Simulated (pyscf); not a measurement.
Structures and frequencies: ωB97X-D3(BJ)/def2-SVP in PySCF.

SMILES: C[N](C)[Al]([CH3])[CH3]
```xyz
18

C      1.2241     0.0640    -0.3027
N     -0.1621    -0.1353     0.0662
C     -0.6885     0.9579     0.8569
Al    -1.1195    -1.5729    -0.4052
C     -0.2288    -2.9482    -1.4832
C     -2.9865    -1.6598     0.1893
H      1.8804     0.1560     0.5865
H      1.3646     0.9860    -0.9029
H      1.5956    -0.7818    -0.9029
H     -0.1262     1.0931     1.8033
H     -1.7430     0.7789     1.1206
H     -0.6398     1.9233     0.3132
H      0.1285    -2.5417    -2.4458
H      0.6580    -3.3583    -0.9688
H     -0.8955    -3.7958    -1.7131
H     -3.5795    -0.8190    -0.2119
H     -3.4833    -2.5913    -0.1288
H     -3.0681    -1.6030     1.2890
```

How much does it cost (ΔH, 298 K, ωB97M-D3(BJ)/def2-TZVP) to split H₃C–N(CH₃)–Al(CH₃)–CH₃ at its Al–C bond into [H₃C–Al–N(CH₃)–CH₃]• + CH₃•?

Al–C to [H₃C–Al–N(CH₃)–CH₃]• + CH₃•: 86.0 kcal/mol. The 7 functionals that were run give +76.3 (r²SCAN) to +86.0 kcal/mol (ωB97M-D3(BJ)). The radicals are drawn with the spin at the cut bond; how far it spreads was not checked. H₃C–N(CH₃)–Al(CH₃)–CH₃ lies 12.1 kcal/mol over its isomer H₃C–CH₂–CH₂–Al(CH₃)–NH₂, and others may lie lower still (electronic energy, ωB97M-D3(BJ)). Other isomers of [H₃C–Al–N(CH₃)–CH₃]• were not searched in full and may lie lower.
